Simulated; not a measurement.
Harmonic vibrations of C$_{3}$H$_{6}$OS, SMILES `C1CSCO1` by finite differences.

```yaml
crystal:
  periodic: [false, false, false]
  atoms:
    - {symbol: C, position_ang: [-0.568358, 0.752127, 0.310789]}
    - {symbol: C, position_ang: [-0.088165, -0.395721, 1.184981]}
    - {symbol: S, position_ang: [0.651537, -1.564611, 0.014165]}
    - {symbol: C, position_ang: [0.643156, -0.281956, -1.307532]}
    - {symbol: O, position_ang: [0.398395, 0.943854, -0.695212]}
    - {symbol: H, position_ang: [-0.653704, 1.689452, 0.862578]}
    - {symbol: H, position_ang: [-1.542663, 0.506212, -0.134176]}
    - {symbol: H, position_ang: [-0.912019, -0.871828, 1.717248]}
    - {symbol: H, position_ang: [0.663027, -0.062066, 1.901943]}
    - {symbol: H, position_ang: [1.613691, -0.239864, -1.800916]}
    - {symbol: H, position_ang: [-0.139499, -0.532698, -2.033268]}
basis:
  gaussian: {orbitals: def2-TZVP}
hamiltonian: {xc: pbe0, dispersion: d4}
phonons: {temperatures: {t_min: 298.15, t_max: 900, t_step: 200}}
```

```sh
$ dft run in.yaml --threads 4 --pin off --events-out ev --progress --plain --max-ram 10444MiB
```

It prints (some lines left out):

```
Functional definition: PBE0
mean field -16083.43647045 eV, -591.0553885443 hartree, gradient 5.2e-5 eV, S^2 0.000000; 0 other end points of the search recorded, 0 dependent functions left out
mean field -16083.43629338 eV, -591.0553820371 hartree, gradient 2.4e-6 eV, S^2 0.000000; 0 other end points of the search recorded, 0 dependent functions left out
mean field -16083.43631789 eV, -591.0553829378 hartree, gradient 2.4e-6 eV, S^2 0.000000; 0 other end points of the search recorded, 0 dependent functions left out
mean field -16083.43630391 eV, -591.0553824241 hartree, gradient 2.4e-6 eV, S^2 0.000000; 0 other end points of the search recorded, 0 dependent functions left out
mean field -16083.43628488 eV, -591.0553817245 hartree, gradient 2.4e-6 eV, S^2 0.000000; 0 other end points of the search recorded, 0 dependent functions left out
mean field -16083.43633131 eV, -591.0553834310 hartree, gradient 2.4e-6 eV, S^2 0.000000; 0 other end points of the search recorded, 0 dependent functions left out
mean field -16083.43631030 eV, -591.0553826590 hartree, gradient 2.4e-6 eV, S^2 0.000000; 0 other end points of the search recorded, 0 dependent functions left out
mean field -16083.43630659 eV, -591.0553825226 hartree, gradient 2.4e-6 eV, S^2 0.000000; 0 other end points of the search recorded, 0 dependent functions left out
mean field -16083.43631299 eV, -591.0553827577 hartree, gradient 2.4e-6 eV, S^2 0.000000; 0 other end points of the search recorded, 0 dependent functions left out
mean field -16083.43635008 eV, -591.0553841207 hartree, gradient 2.4e-6 eV, S^2 0.000000; 0 other end points of the search recorded, 0 dependent functions left out
mean field -16083.43634981 eV, -591.0553841110 hartree, gradient 2.4e-6 eV, S^2 0.000000; 0 other end points of the search recorded, 0 dependent functions left out
mean field -16083.43634044 eV, -591.0553837664 hartree, gradient 2.4e-6 eV, S^2 0.000000; 0 other end points of the search recorded, 0 dependent functions left out
mean field -16083.43629266 eV, -591.0553820106 hartree, gradient 2.4e-6 eV, S^2 0.000000; 0 other end points of the search recorded, 0 dependent functions left out
mean field -16083.43646289 eV, -591.0553882665 hartree, gradient 2.4e-6 eV, S^2 0.000000; 0 other end points of the search recorded, 0 dependent functions left out
mean field -16083.43643916 eV, -591.0553873945 hartree, gradient 2.4e-6 eV, S^2 0.000000; 0 other end points of the search recorded, 0 dependent functions left out
mean field -16083.43636731 eV, -591.0553847541 hartree, gradient 2.4e-6 eV, S^2 0.000000; 0 other end points of the search recorded, 0 dependent functions left out
mean field -16083.43643253 eV, -591.0553871508 hartree, gradient 2.4e-6 eV, S^2 0.000000; 0 other end points of the search recorded, 0 dependent functions left out
mean field -16083.43640972 eV, -591.0553863124 hartree, gradient 2.4e-6 eV, S^2 0.000000; 0 other end points of the search recorded, 0 dependent functions left out
mean field -16083.43641133 eV, -591.0553863718 hartree, gradient 2.4e-6 eV, S^2 0.000000; 0 other end points of the search recorded, 0 dependent functions left out
mean field -16083.43629488 eV, -591.0553820922 hartree, gradient 2.4e-6 eV, S^2 0.000000; 0 other end points of the search recorded, 0 dependent functions left out
mean field -16083.43627784 eV, -591.0553814658 hartree, gradient 2.4e-6 eV, S^2 0.000000; 0 other end points of the search recorded, 0 dependent functions left out
mean field -16083.43635932 eV, -591.0553844604 hartree, gradient 2.4e-6 eV, S^2 0.000000; 0 other end points of the search recorded, 0 dependent functions left out
mean field -16083.43636473 eV, -591.0553846590 hartree, gradient 2.4e-6 eV, S^2 0.000000; 0 other end points of the search recorded, 0 dependent functions left out
mean field -16083.43629925 eV, -591.0553822529 hartree, gradient 2.4e-6 eV, S^2 0.000000; 0 other end points of the search recorded, 0 dependent functions left out
mean field -16083.43634267 eV, -591.0553838486 hartree, gradient 2.4e-6 eV, S^2 0.000000; 0 other end points of the search recorded, 0 dependent functions left out
mean field -16083.43640029 eV, -591.0553859659 hartree, gradient 2.4e-6 eV, S^2 0.000000; 0 other end points of the search recorded, 0 dependent functions left out
mean field -16083.43638883 eV, -591.0553855448 hartree, gradient 2.4e-6 eV, S^2 0.000000; 0 other end points of the search recorded, 0 dependent functions left out
mean field -16083.43637650 eV, -591.0553850915 hartree, gradient 2.4e-6 eV, S^2 0.000000; 0 other end points of the search recorded, 0 dependent functions left out
mean field -16083.43633718 eV, -591.0553836465 hartree, gradient 2.4e-6 eV, S^2 0.000000; 0 other end points of the search recorded, 0 dependent functions left out
mean field -16083.43635919 eV, -591.0553844555 hartree, gradient 2.4e-6 eV, S^2 0.000000; 0 other end points of the search recorded, 0 dependent functions left out
mean field -16083.43638945 eV, -591.0553855675 hartree, gradient 2.4e-6 eV, S^2 0.000000; 0 other end points of the search recorded, 0 dependent functions left out
mean field -16083.43644841 eV, -591.0553877343 hartree, gradient 2.4e-6 eV, S^2 0.000000; 0 other end points of the search recorded, 0 dependent functions left out
mean field -16083.43645859 eV, -591.0553881085 hartree, gradient 2.4e-6 eV, S^2 0.000000; 0 other end points of the search recorded, 0 dependent functions left out
mean field -16083.43639646 eV, -591.0553858253 hartree, gradient 2.4e-6 eV, S^2 0.000000; 0 other end points of the search recorded, 0 dependent functions left out
mean field -16083.43638197 eV, -591.0553852926 hartree, gradient 2.4e-6 eV, S^2 0.000000; 0 other end points of the search recorded, 0 dependent functions left out
mean field -16083.43643390 eV, -591.0553872012 hartree, gradient 2.4e-6 eV, S^2 0.000000; 0 other end points of the search recorded, 0 dependent functions left out
mean field -16083.43642909 eV, -591.0553870244 hartree, gradient 2.4e-6 eV, S^2 0.000000; 0 other end points of the search recorded, 0 dependent functions left out
mean field -16083.43638852 eV, -591.0553855335 hartree, gradient 2.4e-6 eV, S^2 0.000000; 0 other end points of the search recorded, 0 dependent functions left out
mean field -16083.43639156 eV, -591.0553856450 hartree, gradient 2.4e-6 eV, S^2 0.000000; 0 other end points of the search recorded, 0 dependent functions left out
mean field -16083.43645239 eV, -591.0553878804 hartree, gradient 2.4e-6 eV, S^2 0.000000; 0 other end points of the search recorded, 0 dependent functions left out
mean field -16083.43644844 eV, -591.0553877352 hartree, gradient 2.4e-6 eV, S^2 0.000000; 0 other end points of the search recorded, 0 dependent functions left out
mean field -16083.43643673 eV, -591.0553873051 hartree, gradient 2.4e-6 eV, S^2 0.000000; 0 other end points of the search recorded, 0 dependent functions left out
mean field -16083.43644017 eV, -591.0553874316 hartree, gradient 2.4e-6 eV, S^2 0.000000; 0 other end points of the search recorded, 0 dependent functions left out
mean field -16083.43640227 eV, -591.0553860386 hartree, gradient 2.4e-6 eV, S^2 0.000000; 0 other end points of the search recorded, 0 dependent functions left out
mean field -16083.43640654 eV, -591.0553861957 hartree, gradient 2.4e-6 eV, S^2 0.000000; 0 other end points of the search recorded, 0 dependent functions left out
mean field -16083.43643690 eV, -591.0553873112 hartree, gradient 2.4e-6 eV, S^2 0.000000; 0 other end points of the search recorded, 0 dependent functions left out
mean field -16083.43644055 eV, -591.0553874453 hartree, gradient 2.4e-6 eV, S^2 0.000000; 0 other end points of the search recorded, 0 dependent functions left out
mean field -16083.43643871 eV, -591.0553873778 hartree, gradient 2.4e-6 eV, S^2 0.000000; 0 other end points of the search recorded, 0 dependent functions left out
mean field -16083.43643104 eV, -591.0553870961 hartree, gradient 2.4e-6 eV, S^2 0.000000; 0 other end points of the search recorded, 0 dependent functions left out
mean field -16083.43641015 eV, -591.0553863283 hartree, gradient 2.4e-6 eV, S^2 0.000000; 0 other end points of the search recorded, 0 dependent functions left out
mean field -16083.43641324 eV, -591.0553864419 hartree, gradient 2.4e-6 eV, S^2 0.000000; 0 other end points of the search recorded, 0 dependent functions left out
mean field -16083.43644592 eV, -591.0553876428 hartree, gradient 2.4e-6 eV, S^2 0.000000; 0 other end points of the search recorded, 0 dependent functions left out
mean field -16083.43644809 eV, -591.0553877225 hartree, gradient 2.4e-6 eV, S^2 0.000000; 0 other end points of the search recorded, 0 dependent functions left out
mean field -16083.43642318 eV, -591.0553868073 hartree, gradient 2.4e-6 eV, S^2 0.000000; 0 other end points of the search recorded, 0 dependent functions left out
mean field -16083.43641376 eV, -591.0553864607 hartree, gradient 2.4e-6 eV, S^2 0.000000; 0 other end points of the search recorded, 0 dependent functions left out
mean field -16083.43638364 eV, -591.0553853539 hartree, gradient 2.4e-6 eV, S^2 0.000000; 0 other end points of the search recorded, 0 dependent functions left out
mean field -16083.43638241 eV, -591.0553853090 hartree, gradient 2.4e-6 eV, S^2 0.000000; 0 other end points of the search recorded, 0 dependent functions left out
mean field -16083.43645163 eV, -591.0553878528 hartree, gradient 2.4e-6 eV, S^2 0.000000; 0 other end points of the search recorded, 0 dependent functions left out
mean field -16083.43645597 eV, -591.0553880121 hartree, gradient 2.4e-6 eV, S^2 0.000000; 0 other end points of the search recorded, 0 dependent functions left out
mean field -16083.43643437 eV, -591.0553872182 hartree, gradient 2.4e-6 eV, S^2 0.000000; 0 other end points of the search recorded, 0 dependent functions left out
mean field -16083.43644068 eV, -591.0553874503 hartree, gradient 2.4e-6 eV, S^2 0.000000; 0 other end points of the search recorded, 0 dependent functions left out
mean field -16083.43640978 eV, -591.0553863148 hartree, gradient 2.4e-6 eV, S^2 0.000000; 0 other end points of the search recorded, 0 dependent functions left out
mean field -16083.43641169 eV, -591.0553863850 hartree, gradient 2.4e-6 eV, S^2 0.000000; 0 other end points of the search recorded, 0 dependent functions left out
mean field -16083.43645039 eV, -591.0553878071 hartree, gradient 2.4e-6 eV, S^2 0.000000; 0 other end points of the search recorded, 0 dependent functions left out
mean field -16083.43644677 eV, -591.0553876739 hartree, gradient 2.4e-6 eV, S^2 0.000000; 0 other end points of the search recorded, 0 dependent functions left out
mean field -16083.43641705 eV, -591.0553865820 hartree, gradient 2.4e-6 eV, S^2 0.000000; 0 other end points of the search recorded, 0 dependent functions left out
mean field -16083.43642270 eV, -591.0553867895 hartree, gradient 2.4e-6 eV, S^2 0.000000; 0 other end points of the search recorded, 0 dependent functions left out
Total energy: -16083.63982598 eV, -591.0628617222 hartree
Atom 0 at    -0.568358     0.752127     0.310789 Å, force    -0.000157    -0.000315     0.001486 eV/Å
Atom 1 at    -0.088165    -0.395721     1.184981 Å, force     0.000630     0.000702     0.002112 eV/Å
Atom 2 at     0.651537    -1.564611     0.014165 Å, force     0.000092    -0.001265    -0.000320 eV/Å
Atom 3 at     0.643156    -0.281956    -1.307532 Å, force     0.001407     0.000511    -0.001958 eV/Å
Atom 4 at     0.398395     0.943854    -0.695212 Å, force     0.001757     0.001688    -0.001541 eV/Å
Atom 5 at    -0.653704     1.689452     0.862578 Å, force    -0.000986    -0.000858    -0.000111 eV/Å
Atom 6 at    -1.542663     0.506212    -0.134176 Å, force     0.000947    -0.001123    -0.000561 eV/Å
Atom 7 at    -0.912019    -0.871828     1.717248 Å, force     0.000136     0.000670    -0.000929 eV/Å
Atom 8 at     0.663027    -0.062066     1.901943 Å, force    -0.001166     0.000035    -0.000238 eV/Å
Atom 9 at     1.613691    -0.239864    -1.800916 Å, force    -0.001759    -0.000906     0.000826 eV/Å
Atom 10 at    -0.139499    -0.532698    -2.033268 Å, force    -0.000901     0.000862     0.001233 eV/Å
Dipole moment:    -0.242146     0.145602     0.092544 e Å
Vibrations: 115.01 308.56 497.49 580.57 728.57 738.78 885.29 956.04 964.34 999.98 1044.13 1142.99 1177.06 1209.71 1264.03 1302.40 1324.17 1381.37 1478.69 1494.35 1511.54 3010.71 3025.95 3083.03 3122.54 3134.85 3143.12 cm⁻¹, zero-point energy 2.456454 eV
```

It took 2.7 min on 4 threads of an Arm Neoverse V1 on a shared host, with 0.51 GiB of host memory at the peak.
